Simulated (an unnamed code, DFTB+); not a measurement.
**Loss of NH3: C2H3N3 → C2N2 + NH3**

Species: C2H3N3 `c1nc[nH]n1`, singlet; C2N2 (bisisocyanide) `[C-]#[N+][N+]#[C-]`, singlet; NH3 `N`, singlet. 

Shapes, held fixed at every level: PBE0-D4/def2-TZVP. Programs: unnamed code, DFTB+ 25.1. The zero-point and thermal change to 298 K, harmonic and unscaled (PBE0-D4/def2-TZVP), is -17.0 kJ/mol.

```csv
level,kind,ΔH(298 K) (kJ/mol),less CCSD(T)/CBS estimate,core time (sum over the molecules)
DFTB2-D4,semi-empirical,+121.8,-253.7,–
r2SCAN-D4/def2-TZVPP,meta-GGA,+408.9,+33.4,17 s
BHLYP-D4/def2-TZVPP,global hybrid,+377.4,+1.9,8.8 s
r2SCAN0-D4/def2-TZVPP,global hybrid,+418.0,+42.5,19 s
B2PLYP/def2-TZVPP,double hybrid,+369.5,-6.0,16 s
MP2/def2-SVP,perturbation theory,+404.9,+29.4,–
CCSD/def2-SVP,coupled cluster or CI,+368.5,-7.0,–
CCSD(T)/def2-TZVPP,coupled cluster or CI,+367.5,-8.0,2.9 min
CCSD(T)/CBS estimate,coupled cluster or CI,+375.5,0.0,4.6 min
```

The highest level, CCSD(T)/CBS estimate, gives ΔH(298 K) = +375.5 kJ/mol; the levels span +121.8 to +418.0. DFTB2-D4 strays far from the other rows. The column of differences is taken from that level and isn't an error. No measured value is set beside it here. The CBS estimate extrapolates MP2 from def2-TZVPP and def2-QZVPP and adds CCSD(T) − MP2 in the triple-zeta set, cores frozen. Core time is wall time times threads, on shared x86 and Arm servers, and rough.

Cost, for example: PBE0-D4/def2-TZVP vibrational analysis in the unnamed code (3 runs, 4 to 8 atoms), 6.5 to 61 s each on 2 to 4 threads. The hosts were shared, so the times are rough. The unnamed code was a development build.
